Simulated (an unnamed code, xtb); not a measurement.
## Two isomers of C6H6

Structure I: `C=CC#CC=C`, a singlet. Structure II: `C#C/C=C\C=C`, a singlet. Both are isolated molecules in the gas phase, relaxed with PBE-D3(BJ)/def2-SVP; the shapes shown needn't be the lowest conformers.

I (Å):

```xyz
12

C     0.2034   -2.2965    0.1345
C     0.2194   -1.2572    1.0066
C     0.6458    0.0585    0.6988
C     1.0130    1.2113    0.4536
C     1.4282    2.5417    0.1980
C     1.8936    2.9992   -0.9916
H    -0.1432   -3.2911    0.4522
H     0.5345   -2.1746   -0.9082
H    -0.1225   -1.4267    2.0448
H     1.3586    3.2444    1.0495
H     2.1970    4.0501   -1.1095
H     1.9804    2.3363   -1.8661
```

II (Å):

```json
{"atom": "C", "x (Å)": "-0.2460", "y (Å)": "-2.1916", "z (Å)": "-0.2170"}
{"atom": "C", "x (Å)": "0.5228", "y (Å)": "-1.4129", "z (Å)": "0.3412"}
{"atom": "C", "x (Å)": "1.4223", "y (Å)": "-0.5439", "z (Å)": "1.0096"}
{"atom": "C", "x (Å)": "1.5955", "y (Å)": "0.7847", "z (Å)": "0.7252"}
{"atom": "C", "x (Å)": "0.8881", "y (Å)": "1.5168", "z (Å)": "-0.3046"}
{"atom": "C", "x (Å)": "1.0808", "y (Å)": "2.8327", "z (Å)": "-0.5637"}
{"atom": "H", "x (Å)": "-0.9236", "y (Å)": "-2.8736", "z (Å)": "-0.7107"}
{"atom": "H", "x (Å)": "2.0222", "y (Å)": "-0.9918", "z (Å)": "1.8208"}
{"atom": "H", "x (Å)": "2.3314", "y (Å)": "1.3459", "z (Å)": "1.3255"}
{"atom": "H", "x (Å)": "0.1544", "y (Å)": "0.9440", "z (Å)": "-0.8984"}
{"atom": "H", "x (Å)": "1.8071", "y (Å)": "3.4287", "z (Å)": "0.0136"}
{"atom": "H", "x (Å)": "0.5217", "y (Å)": "3.3516", "z (Å)": "-1.3565"}
```

Quicker runs give these differences E(II) − E(I): GFN2-xTB +0.40 kcal/mol; HF/STO-3G +1.84 kcal/mol (at GFN2-xTB geometries); r2SCAN-D4/def2-SVP −0.72 kcal/mol (at GFN2-xTB geometries).

Task: Estimate which is lower in electronic energy at CCSD(T)/def2-SVP + ΔMP2/def2-TZVPP, and by roughly how much.

Result: Too close to call at this level: CCSD(T)/def2-SVP + ΔMP2/def2-TZVPP gives E(II) − E(I) = −0.59 kcal/mol.

How the difference moves with the method:

```
                             level             geometry  E(II) − E(I) (kcal/mol)  departure from the last row (kcal/mol)  job, with rough time for the two
                          GFN2-xTB             GFN2-xTB                     +0.40                                   +0.99                      optimisation
                         HF/STO-3G             GFN2-xTB                     +1.84                                   +2.43               single point, 0.4 s
                r2SCAN-D4/def2-SVP             GFN2-xTB                     −0.72                                   −0.14               single point, 2.8 s
               PBE-D3(BJ)/def2-SVP  PBE-D3(BJ)/def2-SVP                     +0.78                                   +1.37                optimisation, 26 s
                       HF/def2-SVP  PBE-D3(BJ)/def2-SVP                     +0.67                                   +1.25           part of the CCSD(T) run
                      MP2/def2-SVP  PBE-D3(BJ)/def2-SVP                     +0.30                                   +0.88           part of the CCSD(T) run
                  CCSD(T)/def2-SVP  PBE-D3(BJ)/def2-SVP                     +0.30                                   +0.89                      single point
CCSD(T)/def2-SVP + ΔMP2/def2-TZVPP  PBE-D3(BJ)/def2-SVP                     −0.59                                                        single point, 34 s
```

As drawn, both hold the same kinds of bond in the same numbers.

The largest departure from CCSD(T)/def2-SVP + ΔMP2/def2-TZVPP is that of HF/STO-3G, 2.43 kcal/mol. The last row adds to CCSD(T) the change of the MP2 difference between the two basis sets, here −0.89 kcal/mol.

With thermal terms from frequencies at re-optimised GFN2-xTB minima (ideal gas, soft modes damped towards free rotors, one conformer each, 298.15 K, 1 atm): on the last row, ΔE + ΔZPE = −0.53, ΔH = −0.79, ΔG = −0.40 kcal/mol.

The correlated steps freeze 6 core orbitals. Programs: unnamed code, xtb 6.7.1; the last row on 2 threads of AMD EPYC 7R13 Processor (Zen 3) on a shared host.
